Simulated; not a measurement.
# BFH2S: vertical spin-state energies in Python

Which spin state of BFH2S lies lowest at this geometry? Aim: vertical spin-state energies, for BFH2S, run from a script. SMILES: FBS.

All numbers are computed with the Python package of the program. Level of theory: CCSD(T)/def2-TZVP.

## Step 1: The structure

Bond lengths: F1–B2 1.397 Å, B2–S3 1.858 Å, B2–H4 1.156 Å, S3–H5 1.389 Å. Angles: F1–B2–S3 119.0°, F1–B2–H4 123.9°, S3–B2–H4 117.0°, B2–S3–H5 93.5°.

The script holds or builds the structure itself.

## Step 2: The code

File bfh2s_spin.py:

```python
"""Vertical spin-state energies of BFH2S."""

import dft as az
from ase import Atoms

SETTINGS = {
    "basis": "def2-TZVP",
    "level": "CCSD(T)",
}

atoms = Atoms(["F", "B", "S", "H", "H"], positions=[
    (-1.3056, -0.3844, -1.0407),
    (-0.3737, -0.4569, -0.0025),
    (1.3249, 0.2496, -0.264),
    (-0.5769, -0.9738, 1.0119),
    (0.9812, 1.4919, 0.2539),
])
bfh2s = az.Crystal.molecule_from_ase(atoms)

calc = bfh2s.calculation().basis(gaussian=SETTINGS["basis"]).correlation(SETTINGS["level"])
found = {}
for unpaired in [0, 2]:
    report = calc.spin("collinear", total=unpaired).run().report
    s = unpaired / 2
    found[unpaired] = report["free_energy_ev"]
    print(f"2S+1 = {unpaired + 1}: E = {found[unpaired]:.5f} eV, <S^2> = {abs(report['mean_field']['state']['spin_squared']):.3f} (pure state {s * (s + 1):.2f})")
lowest = min(found, key=found.get)
for unpaired, e in found.items():
    print(f"multiplicity {unpaired + 1}: {96.485332 * (e - found[lowest]):.1f} kJ/mol above the lowest")
```

## Step 3: Launch

Command:

```bash
$ python bfh2s_spin.py
```

Output:

```text
2S+1 = 1: E = -14245.29411 eV, <S^2> = 0.000 (pure state 0.00)
2S+1 = 3: E = -14241.10868 eV, <S^2> = 2.027 (pure state 2.00)
multiplicity 1: 0.0 kJ/mol above the lowest
multiplicity 3: 403.8 kJ/mol above the lowest
```

It took 70 s on 1 thread of Arm Neoverse V2, shared host; peak memory 0.98 GiB.

## Step 4: Run by run

One row for each of the 2 runs:

```
run  2S+1  energy from run 1 (eV)  <S²>  iterations in all  CPU time (s)
  1     1                  0.0000  0.00                 36            28
  2     3                  4.1854  2.03                124            41
```

## Step 5: Summary of results

```
        quantity             value
   runs compared                 2
          lowest  run 1 (2S+1 = 1)
next above it by          4.185 eV
```

In words: In order: multiplicity 1 (+0.00 eV) and multiplicity 3 (+4.19 eV), all at the one geometry. The geometry is a force-field or estimated start, not a minimum of this method, and the basis set is short of its limit. All parts are taken at fixed geometry, without zero-point energy.
